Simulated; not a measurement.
`CNC(O)(F)F` + NH₃ → `NC(O)(F)F` + CH₃NH₂  (substitution at a C–N bond)

Program: an electronic-structure code. Geometries: PBE0-D4/def2-TZVP. ΔE: electronic, gas phase. CCSD(T)/CBS adds triple-zeta CCSD(T) − MP2 to the extrapolated MP2 energy (def2 sets, frozen cores). This one scheme is used for every species. DFT in def2-TZVPP. Each species was taken in one conformer, which may not be the lowest.

```json
{"level": "LC-ωPBE", "ΔE (eV)": "0.13"}
{"level": "RPA@PBE/def2-TZVPP", "ΔE (eV)": "0.17"}
{"level": "CCSD(T)/def2-TZVPP", "ΔE (eV)": "0.17"}
{"level": "HF/CBS(def2)", "ΔE (eV)": "0.09"}
```

(1) What does CCSD(T)/CBS give? (An estimate is asked.)

(2) What do rigid-rotor, harmonic-oscillator terms from PBE0-D4/def2-TZVP frequencies (298.15 K, 1 bar) make of the CCSD(T)/CBS value? (An estimate is asked.)

Largest T1 diagnostic among the species: 0.011.

## Answers

(1) The program gave: +0.18 eV. The listed levels differ from it by -0.05, -0.01, -0.01, -0.09 eV.

(2) The program gave: ΔZPE = +0.03 eV, ΔH = +0.19 eV, ΔS = 22 J/(mol·K), ΔG = +0.12 eV.

The D4 term adds +0.04 eV with B3LYP and +0.02 eV with PBE0; it sums over pairs of atoms, weighted by their polarisabilities, and B3LYP, whose exchange is more repulsive, gets the larger term. In def2-TZVPP, CCSD(T) changes the Hartree–Fock value by +0.09 eV (the triples alone add +0.02 eV) and MP2 changes it by +0.10 eV.

B3LYP here is the variant with VWN-RPA as its local correlation; programs differ in this.

CCSD(T)/CBS has its own doubt, a few kJ/mol and more with outer-core shells, so smaller differences from it don't rank the levels.

Wall-clock times of runs on species here (4 to 11 atoms): PBE0-D4/def2-TZVPP single point (4 runs), 0.46 to 3.2 s each; LC-wPBE/def2-TZVPP single point (3 runs), 0.75 to 2.6 s each; PBE0-D4/def2-TZVP vibrational analysis (4 runs), 7.5 s to 2.6 min each; CCSD(T)/def2-TZVPP single point (4 runs), 1.6 s to 5.2 min each. They ran on 2 to 4 threads of AMD EPYC 7R13 or Arm Neoverse V1 (where recorded). Some hosts were shared, so the times are rough. The program was a development build.
